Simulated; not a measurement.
Program: an electronic-structure code. Geometries: PBE0-D4/def2-TZVP. ΔE: electronic, gas phase. CCSD(T)/CBS is the MP2 limit (def2-TZVPP, def2-QZVPP) plus CCSD(T) − MP2 in def2-TZVPP, frozen cores. This one scheme is used for every species. Double bonds are as drawn, so ΔE can hold a change between cis and trans. DFT in def2-TZVPP. B3LYP here is the variant with VWN-RPA as its local correlation; programs differ in this. HSE06 is defined as in plane-wave codes. Each species was taken in one conformer, which may not be the lowest.

Reaction (formal hydrolysis of a C–N bond): `C/N=C\N` + H₂O → `C/N=C/O` + NH₃

| level | ΔE (kJ/mol) | difference from CCSD(T)/CBS |
| --- | --- | --- |
| LDA (SPW92) | -1.5 | -0.5 |
| B97M-V | -9.6 | -8.6 |
| PBE0-D4 | -3.2 | -2.2 |
| r2SCAN0-D4 | -3.8 | -2.8 |
| BHLYP-D4 | -5.4 | -4.4 |
| PBE-QIDH | -3.3 | -2.3 |
| revPBE | -9.1 | -8.1 |
| r2SCAN | -5.6 | -4.6 |
| PBE0 | -5.2 | -4.2 |
| B3LYP | -8.5 | -7.5 |
| r2SCANh | -5.1 | -4.1 |
| HSE06 | -5.2 | -4.2 |
| BHLYP | -8.0 | -7.0 |
| CAM-B3LYP | -8.2 | -7.2 |
| RPA@PBE/def2-TZVPP | -7.2 | -6.2 |
| MP2/def2-SVP | -12.6 | -11.6 |
| CCSD(T)/CBS | -1.0 | 0 |

Largest T1 diagnostic among the species: 0.013.

Leaving LDA and LC-ωPBE aside and taking each functional with its dispersion term where it has one, the values, not all of them listed here, spread over 8.2 kJ/mol, from B97M-V to revPBE-D4. LDA lies +5.2 kJ/mol from PBE without D4. The D4 term adds +3.8 kJ/mol with B3LYP and +2.0 kJ/mol with PBE0; it sums over pairs of atoms, weighted by their polarisabilities, and B3LYP, whose exchange is more repulsive, gets the larger term. At CCSD(T), def2-SVP lies −14.8 kJ/mol from the extrapolated value and def2-TZVPP −4.7 kJ/mol.

CCSD(T)/CBS has its own doubt, a few kJ/mol and more with outer-core shells, so smaller differences from it don't rank the levels.

Wall times of runs on species here (3 to 10 atoms): revPBE-D4/def2-TZVPP single point (4 runs), 0.2 to 2 s each; CCSD(T)/def2-SVP single point (4 runs), 0.15 to 3.3 s each; LC-wPBE/def2-TZVPP single point (3 runs), 0.75 to 2.1 s each; B97M-V/def2-TZVPP single point (4 runs), 0.55 to 7 s each; CCSD(T)/def2-TZVPP single point (4 runs), 0.3 to 33 s each; PBE0-D4/def2-TZVP vibrational analysis (4 runs), 0.8 to 95 s each. They ran on 2 threads of AMD EPYC 7R13 or Intel Xeon 6975P-C (where recorded). Some hosts were shared, so the times are rough. The program was a development build.
